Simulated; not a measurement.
A made-up structure of C₂H₃OS (charge -1), closed shell:

C1  (-0.892, 0.379, 0.660)
C2  (0.343, -0.006, 0.223)
O3  (1.453, -0.087, 0.750)
S4  (0.275, -0.528, -1.641)
H5  (-1.750, 0.367, 0.001)
H6  (2.254, 0.222, 1.201)
H7  (1.580, -0.826, -1.681)
(Å)

It is relaxed with PBE-D4/def2-SVPD and then PBE0-D4/def2-TZVPD. Atoms count as bonded within 1.22 times the sum of their covalent radii (H–H: 0.88 Å). The end point is not checked to be a true minimum.

Does its bonding change? (A judgement: the text doesn't fix the answer.)

The calculation gives: No: no bond forms or breaks.

Where it ends: The first stage lowers the energy by 1.96 eV in 14 steps. It ends as C₂H₃OS ([CH][C]([OH])[SH]), total charge -1:
```csv
atom,x (Å),y (Å),z (Å)
C1,-0.6559,0.3760,0.7675
C2,0.3949,0.0663,0.0357
O3,1.7085,0.0417,0.5284
S4,0.4615,-0.2832,-1.7403
H5,-1.5971,0.2997,0.2110
H6,1.5432,0.2629,1.4570
H7,1.4101,-1.2432,-1.7462
```

Labels in which every atom is bracketed show which atoms are joined, not bond orders.

For scale, one of the runs: PBE0-D4/def2-TZVPD relaxation, 187 basis functions, launched by `dft run in.yaml --threads 2 --pin off --events-out ev --progress --plain --max-ram 4352MiB`. The run took about 28 s on 2 CPU threads of an Arm Neoverse V2 (shared host).
